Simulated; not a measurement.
C2H2FN (`NC#CF`). The species carries charge 0 and has multiplicity 1.

```xyz
6

N     0.606   -0.539    0.822
C    -0.013    0.161   -0.157
C    -0.502    0.816   -1.027
F    -1.031    1.518   -1.961
H     0.768   -1.509    0.594
H     0.173   -0.446    1.729
```

(1) List the harmonic frequencies (cm⁻¹, unscaled) at PBE0-D4/def2-TZVP. (Best estimate.)

(2) Is this a minimum?

(3) Give the ideal-gas thermochemistry at 298.15 K and 1 bar (rigid rotor, harmonic oscillator; point group Cs, symmetry number 1).

(4) Rotational constants (cm⁻¹)?

Results:

(1) The calculation gave: 203, 253, 356, 417, 649, 820, 1209, 1376, 1644, 2493, 3559, 3644.

(2) Yes, all 12 modes are real.

(3) Zero-point energy 99.4 kJ/mol; H(298) − E = 114.4 kJ/mol; entropy 278.6 J/(mol·K), of which translation 159.7, rotation 91.7, vibration 27.1; G(298) − E = 31.3 kJ/mol.

(4) 10.21, 0.1202, 0.1192.

Wall-clock times of runs on this molecule (6 atoms): PBE0-D4/def2-TZVP relaxation, 14 s; PBE0-D4/def2-TZVP vibrational analysis, 45 s. They ran on 2 threads of Intel Xeon 6975P-C. The hosts were shared with other jobs. The program was a development build.
